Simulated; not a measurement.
**P₂+ (doublet): trial inputs and their diagnosis at distance P1–P2 = 1.598 Å**

2 inputs are run for P₂+ (doublet) as typed; the log has to tell whether the result can be used and what must change.

Program: an electronic-structure code, Gaussian basis. Level of theory: the settings change from run to run. These are calculated values, not measurements.

36 further runs of the same task are left out: 8 for a known fault of the program, 23 that didn't finish, 5 set aside as unsound or not needed. Runs told in other sessions of the task aren't counted.

### Step 1. The system

The geometry derives from a PBE0/def2-TZVP stationary point (not a proven minimum). One bond is set to the value named and the two fragments are kept rigid.

2 atoms, charge 1, spin multiplicity 2.

Atoms are counted from 1 here; the program's logs count them from 0.

Bond lengths: P1–P2 1.598 Å.

### Step 2. Input 1

File in.yaml:

```yaml
crystal:
  periodic: [false, false, false]
  atoms:
    - {symbol: P, position_ang: [0.000000, 0.000000, 0.000000]}
    - {symbol: P, position_ang: [0.000000, 0.000000, 1.598000]}
basis:
  gaussian: {orbitals: 6-31G}
total_charge: 1
magnetization: {spin_polarized: false, initial_magnetization: 1}
correlation: {active_space: {window: {electrons: 3, orbitals: 3}, places: [1, 2]}}
accuracy: high
```

Command:

```sh
> dft run in.yaml --threads 1 --pin off --events-out ev --progress --plain --max-ram 2393MiB
```

The program printed:

```text
Error: invalid value for `correlation.active_space`: name one of window, places and ras
```

It took 0.03 s on 1 thread of Arm Neoverse V1, shared host.

**Diagnosis.** The run was refused. The active space is defined twice. Cure: keep one definition.

### Step 3. Input 2

File in.yaml:

```yaml
crystal:
  periodic: [false, false, false]
  atoms:
    - {symbol: P, position_ang: [0.000000, 0.000000, 0.000000]}
    - {symbol: P, position_ang: [0.000000, 0.000000, 1.598000]}
basis:
  gaussian: {orbitals: "6-31++G**", point_charges: [{charge: -0.50, position_ang: [3.644, 0.506, -0.737]}]}
total_charge: 1
magnetization: {spin_polarized: false, initial_magnetization: 1}
correlation: {method: sc_nevpt2, electrons: valence, active_space: {window: {electrons: 3, orbitals: 3}, places: [1, 2]}}
```

Same command.

The program printed:

```text
Error: invalid value for `correlation.active_space`: name one of window, places and ras
```

It took 0.03 s on 1 thread of Arm Neoverse V1, shared host.

What is wrong: The run was refused. The active space is defined twice. To mend it, keep one definition.

### Step 4. Summary

```tsv
input	level	ended	cause	time
1	CASSCF(3,3)/6-31G	refused	the active space is defined twice	0.03 s
2	NEVPT2(3,3)/6-31++G**	refused	the active space is defined twice	0.03 s
```

2 refused.
